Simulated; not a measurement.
## Structure optimisation: curium, dhcp

All numbers below come from DFT, revPBE, plane waves (420 eV) with PAW, scalar-relativistic. The PAW files were generated under PBE, with cores re-solved for the functional.

k-point mesh 10×10×3, Fermi-Dirac smearing 0.05 eV, starting moments 7.00 ×2, -7.00 ×2 μB. The volume is held at 106.0 % of the element's usual volume; shape and atoms relax.

Starting structure:

```yaml
crystal:
  lattice:
    - [3.5561502319, 0.0, 0.0]
    - [-1.778075116, 3.0797164404, 0.0]
    - [0.0, 0.0, 11.6143866573]
  atoms:
    - { symbol: Cm, position: [0.0, 0.0, 0.0], spin: 7.0 }
    - { symbol: Cm, position: [0.0, 0.0, 0.5], spin: 7.0 }
    - { symbol: Cm, position: [0.3333333333, 0.6666666667, 0.25], spin: -7.0 }
    - { symbol: Cm, position: [0.6666666667, 0.3333333333, 0.75], spin: -7.0 }
hamiltonian:
  xc: revpbe
  pseudopotentials:
    kind: paw
    paw:
      Cm: "pseudopotentials/Cm.paw"
basis:
  ecutwfc: 420
  fft_grid_basis: typed
kpoints:
  mp_grid: { grid: [10, 10, 3], shift: [0, 0, 0] }
magnetization:
  spin_polarized: true
scf:
  occupations: { method: fermi_dirac, width: 0.05 }
relax:
  max_steps: 60
  f_tol: 0.01
  cell: { fix: [volume] }
```

Q: What cell and pressure does it end with?

A: P6_3/mmc (spin ignored) with a = 3.590 Å, c = 11.396 Å (c/a = 3.174), at 0.0 GPa.

Q: How much energy does the relaxation gain?

A: 3.7 meV per atom.

Q: Which magnetic state does it end in?

A: ferrimagnetic, largest moment 7.01 μB in the atomic sphere; moments 7.01 ×2, -6.98 ×2 μB.

Open f shells have many self-consistent states, so the state found may not be the lowest.

Time and hardware: the revPBE relaxation behind this (4 atoms in its input) took 14 s of wall time on 4 threads (processor not recorded). The program was a development build.
